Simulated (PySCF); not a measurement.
Rock-salt CaO, treated with MP2 (GTH pseudopotentials, Gaussian basis; PySCF).

The cell has the measured lattice parameters. Conventional cell: a = 4.8110 Å, b = 4.8110 Å, c = 4.8110 Å, α = 90.00°, β = 90.00°, γ = 90.00°.

The correlation energy at a fixed k mesh 2×2×2:

```
basis  value (eV/atom)
-----  ---------------
DZ             -3.2388
TZ             -5.6065
QZ             -6.9699
```

Task: Taking the value to converge with the cardinal number X as X^(−3), extrapolate from the last two rows.

Result: With y = y∞ + c/w and weights w = 27 and 64 for the last two rows, y∞ = (w2 y2 − w1 y1)/(w2 − w1) = (64 × -6.9699 − 27 × -5.6065)/37 = -7.9648 eV/atom, which lies 0.9949 beyond the last row. Successive pairs of rows give -6.6034, -7.9648. These differ by more than 1 eV/atom, and the QZ row already lies below the first of them, so the rows don't yet follow the assumed law and the limit is only a rough estimate.

The other settings are not extrapolated, so this is the limit in one setting alone.
